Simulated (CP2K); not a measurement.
**AlHClO (SMILES [O][AlH][Cl]): PM6**

What is the energy change on altering one bond length of AlHClO at PM6? 

The results are computed with CP2K 2026.2.

1 further run of the same task is left out (it didn't finish).

## Step 1: The molecule

The species is AlHClO (4 atoms), meant as a doublet with charge 0. As SMILES, `[O][AlH][Cl]`. The shape is that of a PBE0-D4/def2-TZVP optimisation.

Bond lengths: O1–Al2 1.729 Å, Al2–Cl3 2.081 Å, Al2–H4 1.566 Å. Angles: O1–Al2–Cl3 116.2°, O1–Al2–H4 118.8°, Cl3–Al2–H4 125.0°.

## Step 2: Energy and gradient at PM6

gas.inp

```
&GLOBAL
   PROJECT_NAME gas
   RUN_TYPE ENERGY_FORCE
   PRINT_LEVEL MEDIUM
&END

&FORCE_EVAL
   METHOD Quickstep
   &DFT
      CHARGE 0
      MULTIPLICITY 2
      UNRESTRICTED_KOHN_SHAM T
      # Quickstep
      &QS
         METHOD PM6
         EPS_DEFAULT 1.0E-10
         &SE
            &COULOMB
               CUTOFF [angstrom] 50
               RC_RANGE [angstrom] 0
            &END
            &EXCHANGE
               CUTOFF [angstrom] 50
               RC_RANGE [angstrom] 0
            &END
         &END
      &END
      # isolated system
      &POISSON
         PERIODIC NONE
         POISSON_SOLVER ANALYTIC
      &END
      # self-consistent field
      &SCF
         SCF_GUESS ATOMIC
         EPS_SCF 1.0E-06
         MAX_SCF 50
         &OT ON
            MINIMIZER CG
            PRECONDITIONER FULL_ALL
         &END
         &OUTER_SCF
            EPS_SCF 1.0E-06
            MAX_SCF 8
         &END
      &END
      # extra output
      &PRINT
         &MOMENTS
            PERIODIC F
            REFERENCE COM
            MAX_MOMENT 1
         &END
         &MO_CUBES
            NLUMO 1
            NHOMO -1
            WRITE_CUBE F
         &END
         &HIRSHFELD OFF
         &END
      &END
   &END
   &SUBSYS
      # vacuum box
      &CELL
         ABC [angstrom] 14.8 14.2 14.5
         PERIODIC NONE
      &END
      &COORD
         UNIT bohr
         O      0.5491544    -1.9575673     2.5522641
         Al     0.2237436     0.0925966     0.0294797
         Cl    -2.9729171    -0.3979763    -2.2087119
         H      2.3048990     2.1491855    -0.4115823
      &END
      &TOPOLOGY
         &CENTER_COORDINATES
         &END
      &END
   &END
   # extra output
   &PRINT
      &FORCES ON
      &END
   &END
&END
```

Started as:

```console
$ OMP_NUM_THREADS=1 cp2k.psmp gas.inp > gas.out
```

What it wrote:

```text
CP2K| version string:                                       CP2K version 2026.2
 CP2K| Input file name                                                   gas.inp

 GLOBAL| Basis set file name                                           BASIS_SET
 GLOBAL| Potential file name                                           POTENTIAL
 GLOBAL| Coordinate file name                                      __STD_INPUT__
 GLOBAL| Method name                                                        CP2K
 GLOBAL| Project name                                                        gas
 GLOBAL| Run type                                                   ENERGY_FORCE
 GLOBAL| FFT library                                                       FFTW3
 GLOBAL| Diagonalization library                                       ScaLAPACK
 GLOBAL| Global print level                                               MEDIUM
 GLOBAL| Total number of message passing processes                             1
 GLOBAL| Number of threads for this process                                    1
 GLOBAL| CPU model name                                                  UNKNOWN

 CELL| Volume [angstrom^3]:                                          3047.320000
 CELL| Vector a [angstrom]:      14.800     0.000     0.000   |a| =    14.800000
 CELL| Vector b [angstrom]:       0.000    14.200     0.000   |b| =    14.200000
 CELL| Vector c [angstrom]:       0.000     0.000    14.500   |c| =    14.500000
 CELL| Angle (b,c), alpha [degree]:                                    90.000000
 CELL| Angle (a,c), beta  [degree]:                                    90.000000
 CELL| Angle (a,b), gamma [degree]:                                    90.000000
 CELL| Numerically orthorhombic:                                             YES
 CELL| Periodicity                                                          NONE

 GENERATE|  Preliminary Number of Bonds generated:                             0
 GENERATE|  Achieved consistency in connectivity generation.

                                   2008 - 2015

 SEMIEMPIRICAL|                             Coulomb Integral cutoff/taper values
 SEMIEMPIRICAL| Cutoff [a.u.]                                             94.486
 SEMIEMPIRICAL| Taper  [a.u.]                                             94.486
 SEMIEMPIRICAL| Range  [a.u.]                                              0.000

 SEMIEMPIRICAL|                            Exchange Integral cutoff/taper values
 SEMIEMPIRICAL| Cutoff [a.u.]                                             94.486
 SEMIEMPIRICAL| Taper  [a.u.]                                             94.486
 SEMIEMPIRICAL| Range  [a.u.]                                              0.000

 ATOMIC KIND INFORMATION

  1. Atomic kind: O                                     Number of atoms:       1

     Orbital Basis Set                                             Oxygen_STO-6G

       Number of orbital shell sets:                                           2
       Number of orbital shells:                                               2
       Number of primitive Cartesian functions:                               12
       Number of Cartesian basis functions:                                    4
       Number of spherical basis functions:                                    4
       Norm type:                                                              2

     AE Potential information for                                         Oxygen
       Gaussian exponent of the core charge distribution:               3.753049
       Electronic configuration (s p d ...):                       2   4   0   0

  2. Atomic kind: Al                                    Number of atoms:       1

     Orbital Basis Set                                          Aluminium_STO-6G

       Number of orbital shell sets:                                           3
       Number of orbital shells:                                               3
       Number of primitive Cartesian functions:                               18
       Number of Cartesian basis functions:                                   10
       Number of spherical basis functions:                                    9
       Norm type:                                                              2

     AE Potential information for                                      Aluminium
       Gaussian exponent of the core charge distribution:               1.436369
       Electronic configuration (s p d ...):                       2   1   0   0

  3. Atomic kind: Cl                                    Number of atoms:       1

     Orbital Basis Set                                           Chlorine_STO-6G

       Number of orbital shell sets:                                           3
       Number of orbital shells:                                               3
       Number of primitive Cartesian functions:                               18
       Number of Cartesian basis functions:                                   10
       Number of spherical basis functions:                                    9
       Norm type:                                                              2

     AE Potential information for                                       Chlorine
       Gaussian exponent of the core charge distribution:               2.040608
       Electronic configuration (s p d ...):                       2   5   0   0

  4. Atomic kind: H                                     Number of atoms:       1

     Orbital Basis Set                                           Hydrogen_STO-6G

       Number of orbital shell sets:                                           1
       Number of orbital shells:                                               1
       Number of primitive Cartesian functions:                                6
       Number of Cartesian basis functions:                                    1
       Number of spherical basis functions:                                    1
       Norm type:                                                              2

     AE Potential information for                                       Hydrogen
       Gaussian exponent of the core charge distribution:              12.500000
       Electronic configuration (s p d ...):                       1   0   0   0

 MOLECULE KIND INFORMATION

 All atoms are their own molecule, skipping detailed information

 TOTAL NUMBERS AND MAXIMUM NUMBERS

  Total number of            - Atomic kinds:                                   4
                             - Atoms:                                          4
                             - Shell sets:                                     9
                             - Shells:                                         9
                             - Primitive Cartesian functions:                 54
                             - Cartesian basis functions:                     25
                             - Spherical basis functions:                     23

  Maximum angular momentum of the orbital basis functions:                     2

 MODULE QUICKSTEP: ATOMIC COORDINATES IN ANGSTROM

   Atom Kind Element         X             Y             Z       Z(eff)     Mass
      1    1 O     8      7.867350      6.013400      8.509700   6.0000  15.9994
      2    2 Al   13      7.695150      7.098300      7.174700   3.0000  26.9815
      3    3 Cl   17      6.003550      6.838700      5.990300   7.0000  35.4530
      4    4 H     1      8.796450      8.186600      6.941300   1.0000   1.0079

 SCF PARAMETERS         Density guess:                                    ATOMIC
                        --------------------------------------------------------
                        max_scf:                                              50
                        max_scf_history:                                       0
                        max_diis:                                              4
                        --------------------------------------------------------
                        eps_scf:                                        1.00E-06
                        eps_scf_history:                                0.00E+00
                        eps_diis:                                       0.00E+00
                        eps_eigval:                                     1.00E-05
                        --------------------------------------------------------
                        level_shift [a.u.]:                             0.000000
                        --------------------------------------------------------
                        Outer loop SCF in use
                        No variables optimised in outer loop
                        eps_scf                                         1.00E-06
                        max_scf                                                8
                        No outer loop optimization
                        step_size                                       5.00E-01

 PW_GRID| Information for grid number                                          1
 PW_GRID| Cutoff [a.u.]                                                      1.0
 PW_GRID| spherical cutoff:                                                   NO
 PW_GRID|   Bounds   1             -7       7                Points:          15
 PW_GRID|   Bounds   2             -7       7                Points:          15
 PW_GRID|   Bounds   3             -7       7                Points:          15
 PW_GRID| Volume element (a.u.^3)   6.093         Volume (a.u.^3)     20564.3349
 PW_GRID| Grid span                                                    FULLSPACE

 POISSON| Solver                                                        ANALYTIC
 POISSON| Periodicity                                                       NONE

 Extrapolation method: initial_guess

 Spin 1

 Number of electrons:                                                          9
 Number of occupied orbitals:                                                  9
 Number of molecular orbitals:                                                 9

 Spin 2

 Number of electrons:                                                          8
 Number of occupied orbitals:                                                  8
 Number of molecular orbitals:                                                 8

 Number of orbital functions:                                                 23
 Number of independent orbital functions:                                     23

 SCF WAVEFUNCTION OPTIMIZATION

  ----------------------------------- OT ---------------------------------------
  Minimizer      : CG                  : conjugate gradient
  Preconditioner : FULL_ALL            : diagonalization, state selective
  Precond_solver : DEFAULT
  Line search    : 2PNT                : 2 energies, one gradient
  stepsize       :    0.15000000                  energy_gap     :    0.08000000
  eps_taylor     :   0.10000E-15                  max_taylor     :             4
  ----------------------------------- OT ---------------------------------------

  Step     Update method      Time    Convergence         Total energy    Change
  ------------------------------------------------------------------------------
     1 OT CG       0.15E+00    0.0     0.17151773       -20.1609554973 -2.02E+01
     - OT LS       0.23E+00    0.0                      -21.3192762891
     2 OT CG       0.23E+00    0.0     0.12133750       -21.4220487032 -1.26E+00
     - OT LS       0.16E+00    0.0                      -21.8003352133
     3 OT CG       0.16E+00    0.0     0.08380092       -21.9309378188 -5.09E-01
     - OT LS       0.18E+00    0.0                      -22.1725240832
[... 91 lines of this table left out ...]
     - OT LS       0.32E+00    0.0                      -22.4217503184
    50 OT CG       0.32E+00    0.0     0.00001214       -22.4217503186 -1.45E-08

  Leaving inner SCF loop after reaching    50 steps.

  Core-core repulsion energy [eV]:                            487.44104642824112
  Core Hamiltonian energy [eV]:                              -996.87763497104390
  Two-electron integral energy [eV]:                         -201.38053222732179
  Electronic energy [eV]:                                   -1097.56790108470477

  Total energy [eV]:                                         -610.12685465646371

  Atomic reference energy [eV]:                               608.89179351501946
  Heat of formation [kcal/mol]:                               -28.48118878415353

  outer SCF iter =    1 RMS gradient =   0.12E-04 energy =        -22.4217503186

  ----------------------------------- OT ---------------------------------------
  Minimizer      : CG                  : conjugate gradient
  Preconditioner : FULL_ALL            : diagonalization, state selective
  Precond_solver : DEFAULT
  Line search    : 2PNT                : 2 energies, one gradient
  stepsize       :    0.15000000                  energy_gap     :    0.08000000
  eps_taylor     :   0.10000E-15                  max_taylor     :             4
  ----------------------------------- OT ---------------------------------------

  Step     Update method      Time    Convergence         Total energy    Change
  ------------------------------------------------------------------------------
     1 OT CG       0.15E+00    0.0     0.00000876       -22.4217503285 -9.83E-09
     - OT LS       0.60E+00    0.0                      -22.4217503325
     2 OT CG       0.60E+00    0.0     0.00000398       -22.4217503393 -1.08E-08
     - OT LS       0.23E+01    0.0                      -22.4217503426
     3 OT CG       0.23E+01    0.0     0.00000561       -22.4217503465 -7.22E-09
     - OT LS       0.12E+01    0.0                      -22.4217503477
     4 OT CG       0.12E+01    0.0     0.00000474       -22.4217503540 -7.45E-09
     - OT LS       0.15E+01    0.0                      -22.4217503603
     5 OT CG       0.15E+01    0.0     0.00000278       -22.4217503605 -6.54E-09
     - OT LS       0.80E+00    0.0                      -22.4217503608
     6 OT CG       0.80E+00    0.0     0.00000093       -22.4217503617 -1.20E-09

  *** SCF run converged in     6 steps ***

  Core-core repulsion energy [eV]:                            487.44104642824112
  Core Hamiltonian energy [eV]:                              -996.87827416936284
  Two-electron integral energy [eV]:                         -201.37925617417238
  Electronic energy [eV]:                                   -1097.56790225644886

  Total energy [eV]:                                         -610.12685582820791

  Atomic reference energy [eV]:                               608.89179351501946
  Heat of formation [kcal/mol]:                               -28.48121580521844

  outer SCF iter =    2 RMS gradient =   0.93E-06 energy =        -22.4217503617
  outer SCF loop converged in   2 iterations or  110 steps

 POPULATION ANALYSIS

 # Atom  Element  Kind  Atomic population (alpha,beta)   Net charge  Spin moment
      1     O        1           3.675289     2.578003    -0.253292     1.097287
      2     Al       2           1.138529     1.262988     0.598483    -0.124458
      3     Cl       3           3.661573     3.644484    -0.306057     0.017089
      4     H        4           0.524608     0.514526    -0.039133     0.010082
 # Total charge and spin         9.000000     8.000000    -0.000000

 SE_DIPOLE| Dipole type                                             non-periodic
 SE_DIPOLE| Moment [a.u.]          -0.61350402      -0.47216678      -0.01643376
 SE_DIPOLE| Moment [Debye]         -1.55937152      -1.20012812      -0.04177044
 SE_DIPOLE| Derivative [a.u.]       0.00000000       0.00000000       0.00000000

 *** WARNING in qs_scf_post_se.F:140 :: Printing of MO cube files not ***
 *** implemented for Semi-Empirical method.                           ***

 ENERGY| Total FORCE_EVAL ( QS ) energy [hartree]            -22.421750361840509

 FORCES| Atomic forces [hartree/bohr]
 FORCES|   Atom     x               y               z               |f|
 FORCES|      1 -3.31924983E-03  4.62333131E-04 -3.38699099E-03   4.76475386E-03
 FORCES|      2  4.27068014E-03  3.11099279E-03  3.10036958E-04   5.29274106E-03
 FORCES|      3  3.92662574E-03 -4.03963454E-04  3.84851430E-03   5.51295189E-03
 FORCES|      4 -4.87805605E-03 -3.16936247E-03 -7.71560268E-04   5.86818494E-03
 FORCES| Sum    -1.11022302E-16  1.52655666E-16 -1.38777878E-17
 FORCES| Total atomic force                                       1.89267792E-16

 MEMORY| Estimated peak process memory [MiB]                                 139

 -------------------------------------------------------------------------------
 ----                             MULTIGRID INFO                            ----
 -------------------------------------------------------------------------------
 total grid count     :          2970              cutoff [a.u.]            1.00

 -------------------------------------------------------------------------------
 -                                                                             -
 -                                T I M I N G                                  -
 -                                                                             -
 -------------------------------------------------------------------------------
 SUBROUTINE                       CALLS  ASD         SELF TIME        TOTAL TIME
                                MAXIMUM       AVERAGE  MAXIMUM  AVERAGE  MAXIMUM
 CP2K                                 1  1.0    0.003    0.003    1.060    1.060
 qs_forces                            1  2.0    0.000    0.000    1.053    1.053
 qs_energies                          1  3.0    0.000    0.000    1.050    1.050
 scf_env_do_scf                       1  4.0    0.000    0.000    1.047    1.047
 scf_env_do_scf_inner_loop          110  5.0    0.004    0.004    1.029    1.029
 qs_scf_new_mos                     110  6.0    0.000    0.000    0.935    0.935
 qs_scf_loop_do_ot                  110  7.0    0.000    0.000    0.935    0.935
 ot_scf_mini                        110  8.0    0.001    0.001    0.873    0.873
 dbcsr_multiply_generic            3053 11.0    0.051    0.051    0.817    0.817
 ot_mini                            110  9.0    0.000    0.000    0.460    0.460
 qs_ot_get_derivative               112 10.0    0.000    0.000    0.382    0.382
 make_m2s                          6106 12.0    0.024    0.024    0.336    0.336
 qs_ot_get_p                        224  9.0    0.001    0.001    0.291    0.291
 qs_ot_get_derivative_diag           98 11.0    0.001    0.001    0.271    0.271
 multiply_cannon                   3053 12.0    0.141    0.141    0.229    0.229
 -------------------------------------------------------------------------------

 -------------------------------------------------------------------------------
```

Run time: 1.3 s. Hardware: 1 thread of Arm Neoverse V1, shared host.

(Part 1 of 2 ends here.)
